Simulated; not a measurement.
Bond length: PBE against PBE0 for 9 species with Cl–Si bonds (Å; each level at its own relaxed geometries; where no basis is named, def2-TZVP; DFT functionals carry a dispersion term only where D3 is named).

```csv
species,quantity,PBE,PBE0,PBE − PBE0
"ClH5O2Si2 (SMILES O[Si@H](Cl)O[SiH3]), singlet",mean Cl–Si bond,2.075,2.058,+0.017
"SiH2Cl2, singlet",mean Cl–Si bond,2.057,2.041,+0.016
"[Cl2HSi]+, singlet",mean Cl–Si bond,1.964,1.947,+0.017
"Cl2H6Si3 (SMILES [SiH3][Si]([SiH3])(Cl)Cl), singlet",mean Cl–Si bond,2.084,2.066,+0.018
"C2H7ClSi (SMILES CC[SiH2]Cl), singlet",mean Cl–Si bond,2.080,2.065,+0.015
"SiCl4, singlet",mean Cl–Si bond,2.039,2.022,+0.017
"ClH5OSi2 (SMILES O[Si@@H]([SiH3])Cl), singlet",mean Cl–Si bond,2.085,2.068,+0.017
"Cl2H2O2Si2 (SMILES Cl[Si@H]1O[Si@H](Cl)O1), singlet",mean Cl–Si bond,2.041,2.024,+0.016
"ClH3O2Si2, bonds 1 Cl–Si, 1 H–O, 2 H–Si, 3 O–Si (C1), singlet",mean Cl–Si bond,2.064,2.049,+0.015
```

Over these rows PBE lies above PBE0 in 9 and below it in 0. Mean signed difference +0.016 Å (median +0.017), mean absolute 0.016 Å. Range: +0.015 (C2H7ClSi (SMILES CC[SiH2]Cl), singlet) to +0.018 (Cl2H6Si3 (SMILES [SiH3][Si]([SiH3])(Cl)Cl), singlet); nearest: C2H7ClSi (SMILES CC[SiH2]Cl), singlet; ClH3O2Si2, bonds 1 Cl–Si, 1 H–O, 2 H–Si, 3 O–Si (C1), singlet.

PBE0 is itself an approximate functional, so these are differences between two approximations. How the rows were picked: each rests on the lowest structure that PBE0 found for a species, here main-group singlets alone whose bonds of this kind lie within 0.06 Å of each other, and only if it has the bonds drawn (isomer and cluster sets apart). 17 such values of this class stand on points that pass the checks (modes over 15 cm⁻¹, clear bonding, no singlet with degenerate open orbitals and, where defined, T1 under 0.022 for singlets or 0.03 for open shells and <S²> within 0.1 of the pure value); species with a large T1 in CCSD(T) are not taken. For 17 of them PBE reaches like points (same bonds, angles within 12°, torsions within 30°, angle sums at three-coordinate atoms within 8°) that pass too. These 9, one a species, are a random draw from those not tabulated elsewhere. Differences are taken before rounding.
